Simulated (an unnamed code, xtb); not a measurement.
Relative energy of two structures of C3HO−

Structure I is a singlet given by its coordinates and structure II is `[C-]#CC=O`, a singlet. Both are isolated ions in the gas phase, relaxed with r2SCAN-D4/def2-SVPD.

I (Å):

```yaml
atoms:
  - { symbol: C, position_ang: [-0.0811, -0.9752, -0.2058] }
  - { symbol: C, position_ang: [0.5536, 0.2216, 0.0803] }
  - { symbol: C, position_ang: [-0.8317, 0.1924, -0.3693] }
  - { symbol: O, position_ang: [1.5494, 0.8654, 0.4457] }
  - { symbol: H, position_ang: [-0.1802, -2.0719, -0.3120] }
```

Close contacts (Å): C1–C2 1.38, C1–C3 1.40, C2–C3 1.46, C2–O4 1.24, C1–H5 1.11.

II (Å):

```tsv
atom	x (Å)	y (Å)	z (Å)
C	0.1520	-0.1049	0.2045
C	-0.4885	-0.1823	-1.0493
C	0.5914	0.0301	1.3791
O	-0.0474	-0.6315	-2.1159
H	-1.5408	0.2270	-1.0488
```

Q: Estimate E(II) − E(I) at the level CCSD(T)/def2-SVPD + ΔMP2/def2-TZVPPD.

A: Calculated at CCSD(T)/def2-SVPD + ΔMP2/def2-TZVPPD: E(II) − E(I) = −13.0 kcal/mol, so structure II lies lower.

Level by level:

| level | geometry | E(II) − E(I) (kcal/mol) | departure from the last row (kcal/mol) | job, with rough time for the two |
| --- | --- | --- | --- | --- |
| GFN2-xTB | GFN2-xTB | −3.3 | +9.7 | optimisation |
| HF/STO-3G | GFN2-xTB | −11.5 | +1.5 | single point, 0.54 s |
| r2SCAN-D4/def2-SVPD//GFN2-xTB | GFN2-xTB | −9.0 | +4.0 | single point, 5.2 s |
| r2SCAN-D4/def2-SVPD | r2SCAN-D4/def2-SVPD | −7.9 | +5.2 | optimisation, 53 s |
| HF/def2-SVPD | r2SCAN-D4/def2-SVPD | −8.9 | +4.1 | part of the CCSD(T) run |
| MP2/def2-SVPD | r2SCAN-D4/def2-SVPD | −11.6 | +1.4 | part of the CCSD(T) run |
| CCSD(T)/def2-SVPD | r2SCAN-D4/def2-SVPD | −12.9 | +0.2 | single point |
| CCSD(T)/def2-SVPD + ΔMP2/def2-TZVPPD | r2SCAN-D4/def2-SVPD | −13.0 |  | single point, 44 s |

The levels shown agree on the order. The largest departure from CCSD(T)/def2-SVPD + ΔMP2/def2-TZVPPD is that of GFN2-xTB, 9.7 kcal/mol. The last row adds to CCSD(T) the change of the MP2 difference between the two basis sets, here −0.2 kcal/mol.

With harmonic frequencies from r2SCAN-D4/def2-SVPD (ideal gas, rigid rotor, one conformer each, 298.15 K, 1 atm): the zero-point term adds −0.1 kcal/mol; ΔH is −12.7 and ΔG −13.5 kcal/mol.

The T1 diagnostic of structure II is large, so the coupled-cluster value is less sure. The correlated steps freeze 4 core orbitals. Codes used: unnamed code, xtb 6.7.1; the last row on 1 thread of Intel(R) Xeon(R) Processor @ 2.50GHz (Skylake/Cascade Lake) on a shared host.

Wall times with 5 atoms in the input: unnamed code (12 runs), 0.27 to 89 s each. They ran on one thread of Intel Xeon at 2.5 GHz (Skylake/Cascade Lake). The times give a sense of scale. The machines were shared, and the unnamed code was a development build.
